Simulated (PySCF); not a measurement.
# Static response to an electric field

C₃H₃F₃.
SMILES with atom numbers: `[F:1]/[CH:2]=[CH:3]\[CH:4]([F:5])[F:6]` (hydrogens: H7 on C2; H8 on C3; H9 on C4)

Geometry (PBE0-D3(BJ)/def2-SVP, Å), atoms numbered from 1 in this order:
```xyz
9
C3H3F3 angstrom
F      1.2074    1.5464   -0.6544
C      1.3483    0.3856   -0.0262
C      0.3201   -0.4093    0.2508
C     -1.0900   -0.0906   -0.1026
F     -1.8523   -0.0662    1.0169
F     -1.5959   -1.0558   -0.9068
H      2.3891    0.1676    0.2300
H      0.5045   -1.3529    0.7690
H     -1.1901    0.8794   -0.6161
```

Level: CAM-B3LYP/def2-SVPD (PySCF), static field, nuclei fixed, core orbitals frozen in the response. The polarisability tensor in these axes (au):

```
x   47.51  6.06 -1.17
y    6.06 39.41 -2.73
z   -1.17 -2.73 33.95
```

Q: Diagonalise the tensor; give its mean and Δα, where Δα² is half the sum of the squared differences of the eigenvalues.

A: Principal values 32.67, 37.13 and 51.07 au; mean 40.29 au = 5.97 Å³ = 6.64 × 10⁻⁴⁰ C²·m²/J; Δα = 16.62 au (41 % of the mean).

Q: What is the dipole moment, and where does it point?

A: (2.32, 0.08, 0.28) D, 2.34 D in size, pointing from the negative to the positive side. Measured along this direction, the outermost atoms are F6 and F5 at the negative end and H7 at the positive end.

Q: Find the Langevin capture rate constant for NH4+ (18.034 u) meeting this molecule (96.019 u), k = 2.342 × 10⁻⁹ cm³/s × √(α in Å³ / reduced mass in u).

A: The reduced mass is 15.18 u, so k = 1.47 × 10⁻⁹ cm³/s. The formula leaves out the permanent dipole, which adds to the capture rate.

Q: Traceless (Buckingham) quadrupole moment about the centre of nuclear charge: eigenvalues?

A: -4.45, -3.63, 8.08 D·Å. The values depend on the origin, since the dipole doesn't vanish. The electronic extent ⟨r²⟩ about the same centre is 597 bohr², a root-mean-square distance of 1.87 Å for the 48 electrons.

Q: What depolarisation ratio follows for Rayleigh scattering of linearly polarised light, taking the static tensor?

A: ρ = 3Δα²/(45ᾱ² + 4Δα²) = 828.9/(73043 + 1105.2) = 0.0112.

Isolated species at its PBE0-D3(BJ)/def2-SVP geometry (one conformer only).

The TDDFT CAM-B3LYP/def2-SVPD run behind this (9 atoms in its input) took 63 s of wall time on one thread of Arm Neoverse N1, with a peak memory of 0.68 GiB. The host was shared with other jobs.
